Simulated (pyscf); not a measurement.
H₃Si–O–SiH₂–O–SiH₃ (SMILES [SiH3]O[SiH2]O[SiH3]) + HF (SMILES F) + H₂O (SMILES O) → F–SiH₂–O–SiH₃ (SMILES F[SiH2]O[SiH3]) + HO–SiH₃ (SMILES O[SiH3]) + H₂O (SMILES O), a multi-bond step (singlet surface; O–Si, F–H, H–O broken, F–Si, H–O, H–O formed). PySCF, gas phase, ωB97X-D3(BJ)/def2-SVP geometries. Energies in eV from the separated reactants.

Small-basis levels: PySCF, no dispersion term, spherical d functions. GFN2-xTB: tblite. Cost: rough CPU time at the saddle relative to B3LYP/6-31G*, from one job on a shared machine.

| level | barrier | reaction energy | cost |
|---|---|---|---|
| HF/3-21G | -1.20 | -0.31 | 0.09 |
| SVWN5/6-31G* | (withheld) | -0.59 | 2 |
| B3LYP/3-21G | -2.52 | -0.65 | 0.7 |
| B3LYP/6-31G* | -0.61 | -0.69 | 1 |
| M06-2X/6-31G* | -0.75 | -0.49 | 3 |
| B3LYP/6-311+G** | 0.27 | -0.24 | 2 |
| PBE/def2-SVP | -1.00 | -0.46 | 2 |
| B3LYP/def2-SVP | -0.57 | -0.46 | 1 |
| GFN2-xTB | 0.12 | -0.56 | – |
| ωB97M-D3(BJ)/def2-TZVP | (withheld) | -0.28 | – |

Task: Some entries are withheld; supply them.

Result: 
- SVWN5/6-31G*, barrier: -2.10
- ωB97M-D3(BJ)/def2-TZVP, barrier: -0.03

Against the last row the barrier runs from -2.49 (B3LYP/3-21G) to +0.30 eV (B3LYP/6-311+G**). ωB97M-D3(BJ)/def2-TZVP has limits of its own. On the reactant side the descent ends in a bound adduct (not fully relaxed), 0.75 eV under the separated species and 0.74 eV under the saddle at ωB97X-D3(BJ)/def2-TZVP. On the product side the descent ends in an adduct with a O–Si contact, 0.07 eV under the separated species and 0.25 eV under the saddle at ωB97X-D3(BJ)/def2-TZVP. At ωB97M-D3(BJ) the saddle lies under the separated reactants, which points to a path from their complex (located at ωB97X-D3(BJ) alone). What is counted as broken (O–Si) persists as a longer contact in the product adduct; parting that adduct is a step of its own. This is the saddle that the search found; another between the same sides may lie lower.
